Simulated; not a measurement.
Input:
A basis named .json is the Basis Set Exchange file of that set.

Input:
```yaml
crystal:
  periodic: [false, false, false]
  atoms:
    - {symbol: C, position_ang: [1.04927885, -0.58527834, 0.04637878]}
    - {symbol: C, position_ang: [-0.00995392, 0.50709806, 0.03465196]}
    - {symbol: O, position_ang: [-1.29849738, 0.08458737, -0.10215282]}
    - {symbol: H, position_ang: [0.03307897, 1.12810814, 0.95086167]}
    - {symbol: H, position_ang: [0.17606814, 1.24831543, -0.76718230]}
    - {symbol: H, position_ang: [2.04743003, -0.15600391, 0.15948807]}
    - {symbol: H, position_ang: [0.87458400, -1.27550716, 0.87275301]}
    - {symbol: H, position_ang: [1.02086827, -1.15252975, -0.88488227]}
basis:
  gaussian:
    orbitals: aug-cc-pVQZ
    fitting: {mean_field: def2-universal-jkfit, correlation: aug-cc-pVQZ-RIFIT.json}
total_charge: -1
magnetization: {spin_polarized: false}
correlation: {method: mp2, electrons: outside_noble_gas}
```

Task: What final total energy does it print?

Result: -154.18465 Eh (RI-MP2/aug-cc-pVQZ). The basis has 470 functions.

This state (charge -1, singlet) is run at the B3LYP-D3(BJ)/def2-TZVP geometry of the species with charge 0 and multiplicity 2 (the ethoxy radical), whose relaxation ended on a saddle point of Cs symmetry.
